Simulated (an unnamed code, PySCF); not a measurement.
System: CH₂O (charge 0, singlet). 
Coordinates optimised at B3LYP-D3(BJ)/def2-TZVP (unnamed code):
```xyz
4

C      0.0143    -0.0006    -0.7408
O      0.0072     0.0056     0.5677
H      0.8875     0.2601     0.8874
H     -1.0303    -0.3017    -0.9843
```
Charge 0, spin multiplicity 1.
Unstable Hartree-Fock reference: [H]/[C-]=[O+]/[H] (CH2O).

Property: enthalpy of formation at 298 K (from the atomisation energy, B3LYP-D3(BJ)/def2-TZVP harmonic zero-point and thermal terms from PySCF, and the atoms' enthalpies of formation in the G2/97 table; no spin-orbit terms, and no core term in the frozen-core levels), in eV. Correlated levels leave the core frozen unless marked. Open shells are spin-unrestricted. No spin-orbit coupling. Non-relativistic. The coupled-cluster limit lacks core correlation, which all-electron functionals hold. CBS(X,Y): correlation extrapolated as X^-3; Hartree-Fock from the larger set.

```tsv
level	program	enthalpy of formation at 298 K (eV)
HF/def2-TZVPD	PySCF	6.06
HF/def2-TZVPPD	unnamed code	6.02
```

Task: Estimate the value at CCSD(T)/CBS(aug-cc-pVTZ,aug-cc-pVQZ) as computed with the unnamed code.

Result: 1.14 eV, so HF/def2-TZVPPD differs from it by 4.88 eV.
